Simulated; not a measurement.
Input for the program: U-r2SCAN/cc-pVTZ on C2H6 (SMILES CC), a point of a bond scan (R = 4.884 Å).

Input:
```yaml
crystal:
  periodic: [false, false, false]
  atoms:
    - {symbol: C, position_ang: [-0.75865626, 0.08123672, -0.01306026]}
    - {symbol: C, position_ang: [4.09674380, -0.43867829, 0.07052540]}
    - {symbol: H, position_ang: [-1.21870224, -0.60097645, -0.73077537]}
    - {symbol: H, position_ang: [-1.04441455, 1.09685832, -0.29417772]}
    - {symbol: H, position_ang: [-1.19697452, -0.12537619, 0.96538764]}
    - {symbol: H, position_ang: [4.38250209, -1.45429989, 0.35164286]}
    - {symbol: H, position_ang: [4.55678978, 0.24353488, 0.78824051]}
    - {symbol: H, position_ang: [4.53506206, -0.23206538, -0.90792250]}
basis:
  gaussian:
    orbitals: cc-pVTZ
hamiltonian:
  xc: {name: r2SCAN}
magnetization: {spin_polarized: true, initial_magnetization: 0}
```

The log:

```
WARN dft: RAYON_NUM_THREADS=1 ignored (pool sized by the plan → 1); use --threads N
Functional definition: r2SCAN
integrals: 0.03 GiB planned
688 factors; their error is unknown
mean field: 0.40 GiB planned
mean field evaluation 1: about -2158.6454 eV, gradient 3.6e1 eV
mean field evaluation 2: about -2157.1096 eV, gradient 3.8e1 eV
mean field evaluation 4: about -2162.8648 eV, gradient 1.5e1 eV
mean field evaluation 8: about -2164.2766 eV, gradient 8.3e0 eV
mean field evaluation 16: about -2164.8265 eV, gradient 2.1e-2 eV
mean field evaluation 32: about -2166.7789 eV, gradient 3.6e-2 eV
mean field evaluation 64: about -2166.4149 eV, gradient 2.6e0 eV
mean field -2166.76428950 eV, -79.6271189534 hartree, gradient 1.7e-5 eV, S^2 1.008499; 8 other end points of the search recorded, 0 dependent functions left out
reference -2166.76430340 eV, -79.6271194643 hartree; 9, 9 occupied and 135, 135 virtual orbitals, 688 factors
Total energy: -2166.76430340 eV, -79.6271194643 hartree
```

The calculation finished and met its thresholds. Its determinant has ⟨S²⟩ = 1.01, a mixture of spin states.

Cost: around 13 core-seconds (rough).
